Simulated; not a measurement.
Question: Predict a relaxed structure of C5⁺, charge 1, doublet, at PBE-D4/def2-SVP.

Answer: 
```xyz
5

C     0.000    0.002    0.000
C     1.153   -0.485    2.264
C     0.580   -0.244    1.139
C    -0.580    0.244   -1.139
C    -1.153    0.484   -2.264
```
Point group D∞h (tolerance 0.1 Å). This is one stationary point.

The gap within one spin of the charge 1 doublet nearly closes, so an electron or hole may be smeared out by delocalisation error. The structure comes from a short search, and lower isomers may exist.

Run time: the PBE-D4/def2-SVP relaxation behind this (5 atoms in its input) took 3.3 s on 4 threads of Arm Neoverse V2. The host was shared with other jobs. The program was a development build.
